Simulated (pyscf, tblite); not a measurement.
## Routes from H₂C=O + H•

Candidate steps break at most two bonds and form at most two. Each was searched with GFN2-xTB (tblite) first. Single points on ωB97X-D3(BJ)/def2-SVP structures (PySCF, gas phase). Energies: ωB97M-D3(BJ)/def2-TZVP, kJ/mol, from the separated reactants, doublet surface; ΔG‡ with ideal gas, 1 atm, RRHO with modes under 100 cm⁻¹ raised to 100, one conformer, R ln 2 for chiral ones without a mode under 150 cm⁻¹.

```json
[
 {"products": "H₂ + •HC=O", "type": "hydrogen abstraction", "ΔE‡": "24.0", "ΔE": "-58.8", "ΔG‡ 298 K": "39.2", "ΔG‡ 900 K": "92.8", "ν‡ (cm⁻¹)": "1332i"},
 {"products": "•H₂C–OH", "type": "addition", "ΔE‡": "40.5", "ΔE": "-145.6", "ΔG‡ 298 K": "64.1", "ΔG‡ 900 K": "115.8", "ν‡ (cm⁻¹)": "1580i"}
]
```

Candidates for which no direct saddle was found, with how the search ended (this doesn't prove that none exists):
- CH₂ + OH: search ended on a saddle between other species

Plain bond fissions and candidates not yet searched are not listed, and one of them may be faster. Each barrier is that of the saddle found; lower ones may exist.
